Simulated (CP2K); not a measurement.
**GFN1-xTB run of AlNH3 (SMILES [NH2][AlH])**

What is the vertical electron affinity of AlNH3 at GFN1-xTB? 

The calculation is run with CP2K 2026.2.

## 1. The system as given

AlNH3: 5 atoms, total charge 0, spin state doublet. SMILES: `[NH2][AlH]`. The coordinates come from a PBE0-D4/def2-TZVP relaxation. This is one conformer, not always the lowest.

Bond lengths: N1–Al2 1.774 Å, N1–H3 1.007 Å, N1–H4 1.009 Å, Al2–H5 1.604 Å. Angles: N1–Al2–H5 115.7°, Al2–N1–H3 125.4°, Al2–N1–H4 124.3°, H3–N1–H4 110.2°.

## 2. Energy and gradient at GFN1-xTB

Contents of molecule.inp:

```
&FORCE_EVAL
   METHOD QUICKSTEP
   &DFT
      CHARGE 0
      MULTIPLICITY 2
      SPIN_POLARIZED T
      &QS
         METHOD XTB
         EPS_DEFAULT 1.0E-10
         &XTB
            GFN_TYPE 1
            CHECK_ATOMIC_CHARGES F
         &END
      &END
      &POISSON
         PERIODIC NONE
         POISSON_SOLVER ANALYTIC
      &END
      &SCF
         SCF_GUESS ATOMIC
         EPS_SCF 1.0E-07
         MAX_SCF 100
         ADDED_MOS 8
         &DIAGONALIZATION
            ALGORITHM STANDARD
         &END
         &MIXING
            METHOD BROYDEN_MIXING
            ALPHA 0.2
            NBUFFER 8
         &END
      &END
      ! extra output
      &PRINT
         &MOMENTS
            PERIODIC F
            REFERENCE COM
            MAX_MOMENT 1
         &END
         &MO ON
            ENERGIES T
            OCCUPATION_NUMBERS T
            NDIGITS 6
            &EACH
               QS_SCF 0
            &END
            ADD_LAST NUMERIC
         &END
         &HIRSHFELD OFF
         &END
      &END
   &END
   &SUBSYS
      ! vacuum box
      &CELL
         ABC [angstrom] 17.8 19.5 17.4
         PERIODIC NONE
      &END
      &COORD
         N     -0.116600    -0.660800     0.175100
         Al     0.836600     0.833900     0.120800
         H      0.148500    -1.505300     0.655500
         H     -1.010300    -0.782800    -0.277400
         H      0.191800     2.041400    -0.715400
      &END
      &TOPOLOGY
         &CENTER_COORDINATES
         &END
      &END
   &END
   &PRINT
      &FORCES ON
      &END
   &END
&END
&GLOBAL
   PROJECT_NAME molecule
   RUN_TYPE ENERGY_FORCE
   PRINT_LEVEL MEDIUM
&END
```

Command:

```bash
$ OMP_NUM_THREADS=1 cp2k.psmp -i molecule.inp -o molecule.out
```

What it wrote:

```text
CP2K| version string:                                       CP2K version 2026.2
[...]
 GLOBAL| Method name                                                        CP2K
[...]
 GLOBAL| Run type                                                   ENERGY_FORCE
[...]
                             - Atoms:                                          5
[...]
                             - Spherical basis functions:                     19
[...]
 Number of electrons:                                                          6
[...]
     1 NoMix/Diag. 0.20E+00    0.0     0.66650379        -5.9941097383 -5.99E+00
[...]
    41 Broy./Diag. 0.20E+00    0.0     0.00000004        -6.0520836129 -4.45E-08
  *** SCF run converged in    41 steps ***
[...]
 TB_DIPOLE| Moment [Debye]          0.59746211      -0.50722568       0.53381857
 TB_DIPOLE| Derivative [a.u.]       0.00000000       0.00000000       0.00000000
[...]
 ENERGY| Total FORCE_EVAL ( QS ) energy [hartree]             -6.052083814451621
 FORCES| Atomic forces [hartree/bohr]
 FORCES|   Atom     x               y               z               |f|
 FORCES|      1 -1.16541499E-02 -1.45803081E-02 -7.87886050E-04   1.86822204E-02
 FORCES|      2  2.92703106E-02  1.14687450E-02  1.18778938E-02   3.36060643E-02
 FORCES|      3 -3.25434893E-03 -4.98658270E-03  1.39867064E-04   5.95620322E-03
 FORCES|      4 -3.03357408E-03 -3.45229865E-03 -3.42680120E-04   4.60851032E-03
 FORCES|      5 -1.13282377E-02  1.15504445E-02 -1.08871947E-02   1.95005832E-02
 FORCES| Sum     3.46944695E-18 -3.46944695E-17  3.12250226E-17
 FORCES| Total atomic force                                       4.68053983E-17
[...]
```

It took 1.1 s on 1 thread of Intel Xeon Platinum 8488C (Sapphire Rapids), shared host; peak memory 0.19 GiB.

## 3. The singlet anion at the same level

Contents of molecule.inp:

```
&GLOBAL
   PROJECT_NAME molecule
   RUN_TYPE ENERGY_FORCE
   PRINT_LEVEL MEDIUM
&END GLOBAL
&FORCE_EVAL
   METHOD QUICKSTEP
   &DFT
      CHARGE -1
      &QS
         METHOD XTB
         EPS_DEFAULT 1.0E-10
         &XTB
            GFN_TYPE 1
            CHECK_ATOMIC_CHARGES F
         &END XTB
      &END QS
      &POISSON
         PERIODIC NONE
         POISSON_SOLVER ANALYTIC
      &END POISSON
      &SCF
         SCF_GUESS ATOMIC
         EPS_SCF 1.0E-07
         MAX_SCF 100
         &DIAGONALIZATION
            ALGORITHM STANDARD
         &END DIAGONALIZATION
         &MIXING
            METHOD BROYDEN_MIXING
            ALPHA 0.4
            NBUFFER 8
         &END MIXING
      &END SCF
      &PRINT
         &MOMENTS
            PERIODIC F
            REFERENCE COM
            MAX_MOMENT 1
         &END MOMENTS
         &MO ON
            ENERGIES T
            OCCUPATION_NUMBERS T
            NDIGITS 6
            &EACH
               QS_SCF 0
            &END EACH
            ADD_LAST NUMERIC
         &END MO
         &HIRSHFELD OFF
         &END HIRSHFELD
      &END PRINT
   &END DFT
   &SUBSYS
      &CELL
         ABC 17.8 19.5 17.4
         PERIODIC NONE
      &END CELL
      &COORD
         N     -0.116600    -0.660800     0.175100
         Al     0.836600     0.833900     0.120800
         H      0.148500    -1.505300     0.655500
         H     -1.010300    -0.782800    -0.277400
         H      0.191800     2.041400    -0.715400
      &END COORD
      &TOPOLOGY
         &CENTER_COORDINATES
         &END CENTER_COORDINATES
      &END TOPOLOGY
   &END SUBSYS
   &PRINT
      &FORCES ON
      &END FORCES
   &END PRINT
&END FORCE_EVAL
```

Command:

```bash
$ OMP_NUM_THREADS=1 cp2k.psmp molecule.inp > molecule.out
```

What it wrote:

```text
CP2K| version string:                                       CP2K version 2026.2
[...]
 GLOBAL| Method name                                                        CP2K
[...]
 GLOBAL| Run type                                                   ENERGY_FORCE
[...]
                             - Atoms:                                          5
[...]
                             - Spherical basis functions:                     19
[...]
 Number of electrons:                                                         12
[...]
     1 NoMix/Diag. 0.40E+00    0.0     0.36785163        -6.2014098010 -6.20E+00
[...]
    20 Broy./Diag. 0.40E+00    0.0     0.00000008        -6.2614231442 -3.50E-07
  *** SCF run converged in    20 steps ***
[...]
 TB_DIPOLE| Moment [Debye]          0.08757710      -2.72790327       1.12209732
 TB_DIPOLE| Derivative [a.u.]       0.00000000       0.00000000       0.00000000
[...]
 ENERGY| Total FORCE_EVAL ( QS ) energy [hartree]             -6.261423105788287
 FORCES| Atomic forces [hartree/bohr]
 FORCES|   Atom     x               y               z               |f|
 FORCES|      1 -4.35761171E-02 -3.04838755E-02 -1.24081545E-02   5.46086710E-02
 FORCES|      2  9.93468117E-02  1.73750642E-02  4.87991297E-02   1.12040336E-01
 FORCES|      3 -4.01698096E-03 -7.31098389E-03  6.26795954E-04   8.36537475E-03
 FORCES|      4 -8.65014827E-03 -1.29320851E-02  2.42567055E-04   1.55602933E-02
 FORCES|      5 -4.31035654E-02  3.33518803E-02 -3.72603383E-02   6.60196795E-02
 FORCES| Sum     4.85722573E-17 -6.93889390E-18  6.93889390E-17
 FORCES| Total atomic force                                       8.49837472E-17
[...]
```

Run time: 1.1 s. Hardware: 1 thread of Intel Xeon Platinum 8488C (Sapphire Rapids), shared host; peak memory 0.19 GiB.

## 4. Summary of results

At GFN1-xTB:

```
                                                quantity         value
                             doublet AlNH3: total energy   -6.05208 Eh
doublet AlNH3: dipole moment (from atomic charges alone)        0.95 D
       doublet AlNH3: HOMO energy (highest over α and β)      -8.94 eV
        doublet AlNH3: LUMO energy (lowest over α and β)      -8.94 eV
                        doublet AlNH3: dispersion energy  -2.24 kJ/mol
                 doublet AlNH3: largest force on an atom    1.728 eV/Å
                             singlet anion: total energy   -6.26142 Eh
                              singlet anion: HOMO energy      -2.82 eV
                        singlet anion: dispersion energy  -2.24 kJ/mol
                 singlet anion: largest force on an atom    5.761 eV/Å
       vertical electron affinity (to the singlet anion)      5.696 eV
```

**Reading.** At fixed nuclei the extra electron is bound by 5.70 eV (550 kJ/mol). The largest force (doublet AlNH3) is 1.73 eV/Å: the shape isn't a stationary point for this species at this level. A minimal valence basis can't be trusted even for the sign of an electron affinity. xTB total energies overstate such differences by several eV unless an empirical shift is taken off; none is applied here. The dipole (doublet AlNH3) comes from point charges on the atoms alone, without atomic dipoles, so it is partial.
